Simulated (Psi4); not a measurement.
# BHO2 (oxoborinic acid): r2SCAN/def2-TZVPP

What is the vertical ionisation energy of BHO2 (oxoborinic acid) at r2SCAN/def2-TZVPP? The job is set up through a Python script.

The results are computed with Psi4 1.11.

**1. The molecule**

The species is BHO2 (4 atoms), meant as a singlet with charge 0. SMILES: `O=BO`. The shape is that of a PBE0-D4/def2-TZVP optimisation.

Bond lengths: O1–B2 1.210 Å, B2–O3 1.322 Å, O3–H4 0.960 Å. Angles: O1–B2–O3 177.5°, B2–O3–H4 117.0°.

**2. The energy at r2SCAN/def2-TZVPP**

The input, calc.py:

```python
import psi4

psi4.set_memory('1600 MB')
psi4.set_num_threads(1)
psi4.set_output_file('run.log', False)

mol = psi4.geometry("""
0 1
O     -1.555100     0.523500     0.428500
B     -0.423900     0.132000     0.248600
O      0.816700    -0.302000     0.108600
H      1.162300    -0.353500    -0.785700
symmetry c1
no_reorient
no_com
""")

options = {'basis': 'def2-TZVPP', 'puream': True, 'e_convergence': 1e-09, 'd_convergence': 1e-08, 'scf_type': 'pk', 'dft_radial_points': 99, 'dft_spherical_points': 590}
psi4.set_options(options)

E, wfn = psi4.energy('r2scan', molecule=mol, return_wfn=True)
psi4.oeprop(wfn, 'QUADRUPOLE', 'WIBERG_LOWDIN_INDICES', 'DIPOLE', title='R2SCAN')
print('E =', round(E, 9))
```

On the command line:

```bash
python calc.py
```

run.log:

```text
[...]
  Running in c1 symmetry.
[...]
  Nuclear repulsion =   54.005576575383920
[...]
  Multiplicity = 1
[...]
  Nalpha       = 11
  Nbeta        = 11
[...]
    Number of basis functions: 107
[...]
   @RKS iter   1:  -175.62950848673765   -3.30012e-01   9.34435e-03 ADIIS/DIIS
[...]
   @RKS iter  11:  -175.97216783471131   -1.14539e-11   8.93081e-09 DIIS
[...]
    Orbital Energies [Eh]
    ---------------------
    Doubly Occupied:
       1A    -19.029834     2A    -18.935597     3A     -6.683039
       4A     -1.055441     5A     -0.937675     6A     -0.587857
       7A     -0.427736     8A     -0.396678     9A     -0.369796
      10A     -0.308944    11A     -0.297563
[...]
  @RKS Final Energy:  -175.97216783471131
   => Energetics <=
    Nuclear Repulsion Energy =             54.0055765753839196
    One-Electron Energy =                -347.8807155818697083
    Two-Electron Energy =                 139.4904543875302352
    DFT Exchange-Correlation Energy =     -21.5874832157557783
    Empirical Dispersion Energy =           0.0000000000000000
    VV10 Nonlocal Energy =                  0.0000000000000000
    Total Energy =                       -175.9721678347113141
[...]
 Multipole Moments:
 ------------------------------------------------------------------------------------
     Multipole            Electronic (a.u.)      Nuclear  (a.u.)        Total (a.u.)
 ------------------------------------------------------------------------------------
 L = 1.  Multiply by 2.5417464519 to convert [e a0] to [Debye]
 Dipole X            :         14.2106788          -12.9718360            1.2388428
 Dipole Y            :         -4.3093536            3.9277958           -0.3815578
 Dipole Z            :         -9.7626031            8.9839470           -0.7786561
 Magnitude           :                                                    1.5121585
 L = 2.  Multiply by 1.3450342976 to convert [e a0^2] to [Debye ang]
 Quadrupole XX       :       -111.5864534           96.1761913          -15.4102621
 Quadrupole XY       :         34.0725491          -32.7700659            1.3024832
[...]
```

On the terminal:

```text
E = -175.972167835
```

Wall time 16 s (1 thread of AMD EPYC 9B45 (Zen 5), shared host); peak memory 0.6 GiB.

**3. The doublet cation: energy and gradient at U-r2SCAN/def2-TZVPP**

The input, bho2.py:

```python
import psi4

psi4.set_memory('1600 MB')
psi4.set_num_threads(1)
psi4.core.set_output_file('output.dat', False)

m = psi4.geometry("""
1 2
O     -1.555100     0.523500     0.428500
B     -0.423900     0.132000     0.248600
O      0.816700    -0.302000     0.108600
H      1.162300    -0.353500    -0.785700
units angstrom
symmetry c1
""")

options = {'reference': 'uks', 'puream': True, 'e_convergence': 1e-09, 'd_convergence': 1e-08, 'scf_type': 'pk', 'dft_radial_points': 99, 'dft_spherical_points': 590, 'maxiter': 100}
psi4.set_options(options)

energy_value = psi4.gradient('r2scan/def2-TZVPP', molecule=m)
print('gradient / Eh bohr^-1')
print(energy_value.np.round(6))
```

On the command line:

```bash
python bho2.py
```

output.dat:

```text
[...]
  Running in c1 symmetry.
[...]
  Nuclear repulsion =   54.005576575383920
[...]
  Multiplicity = 2
[...]
  Nalpha       = 11
  Nbeta        = 10
[...]
    Number of basis functions: 107
[...]
   @UKS iter   1:  -175.39491786404341   -9.54213e-02   5.72719e-03 ADIIS/DIIS
[...]
   @UKS iter  14:  -175.52712468749212   -1.47793e-12   3.87045e-09 DIIS
[...]
   @S^2 Observed:                7.629991492E-01
[...]
    Orbital Energies [Eh]
    ---------------------
    Alpha Occupied:
       1A    -19.361570     2A    -19.359322     3A     -7.045112
       4A     -1.370892     5A     -1.355526     6A     -0.889220
       7A     -0.757379     8A     -0.747801     9A     -0.731038
      10A     -0.691224    11A     -0.673082
    Alpha Virtual:
      12A     -0.272160    13A     -0.269061    14A     -0.261824
      15A     -0.153287    16A     -0.058681    17A     -0.052969
      18A     -0.024348    19A     -0.012248    20A      0.108662
      21A      0.120970    22A      0.158951    23A      0.198931
      24A      0.211503    25A      0.236104    26A      0.319642
[...]
  @UKS Final Energy:  -175.52712468749212
   => Energetics <=
    Nuclear Repulsion Energy =             54.0055765753839196
    One-Electron Energy =                -340.2297810863087761
    Two-Electron Energy =                 131.9354780946353571
    DFT Exchange-Correlation Energy =     -21.2383982712026373
    Empirical Dispersion Energy =           0.0000000000000000
    VV10 Nonlocal Energy =                  0.0000000000000000
    Total Energy =                       -175.5271246874921189
[...]
 Multipole Moments:
 ------------------------------------------------------------------------------------
     Multipole            Electronic (a.u.)      Nuclear  (a.u.)        Total (a.u.)
 ------------------------------------------------------------------------------------
 L = 1.  Multiply by 2.5417464519 to convert [e a0] to [Debye]
 Dipole X            :         -0.7321925            1.4880401            0.7558476
 Dipole Y            :          0.2461483           -0.4555203           -0.2093720
 Dipole Z            :          0.2056645           -0.9694934           -0.7638289
 Magnitude           :                                                    1.0947953
[...]
  -Total Gradient:
     Atom            X                  Y                   Z
    ------   -----------------  -----------------  -----------------
       1        0.093210875041    -0.032155150418    -0.016108106008
       2       -0.126066171647     0.043900516023     0.016712910928
       3        0.045570584198    -0.014898476456    -0.018000675118
       4       -0.012742305445     0.003156749373     0.017470540262
[...]
```

On the terminal:

```text
gradient / Eh bohr^-1
[[ 0.093211 -0.032155 -0.016108]
 [-0.126066  0.043901  0.016713]
 [ 0.045571 -0.014898 -0.018001]
 [-0.012742  0.003157  0.017471]]
```

Run time: 37 s. Hardware: 1 thread of AMD EPYC 9B45 (Zen 5), shared host; peak memory 0.6 GiB.

**4. What came out**

At r2SCAN/def2-TZVPP:

| quantity | value |
| --- | --- |
| singlet BHO2: total energy | -175.97217 Eh |
| singlet BHO2: dipole moment | 3.84 D |
| singlet BHO2: HOMO energy | -8.10 eV |
| singlet BHO2: LUMO energy | -0.65 eV |
| singlet BHO2: HOMO–LUMO gap | 7.45 eV |
| doublet cation: total energy | -175.52712 Eh |
| doublet cation: HOMO energy (highest over α and β) | -17.84 eV |
| doublet cation: LUMO energy (lowest over α and β) | -15.99 eV |
| doublet cation: ⟨S²⟩ | 0.763 |
| doublet cation: largest force on an atom | 6.918 eV/Å |
| vertical ionisation energy (to the doublet cation) | 12.110 eV |

In words: Removing an electron at fixed nuclei costs 12.11 eV (1168 kJ/mol). −ε(HOMO) before ionisation, 8.10 eV, is 4.01 eV below this ionisation energy.
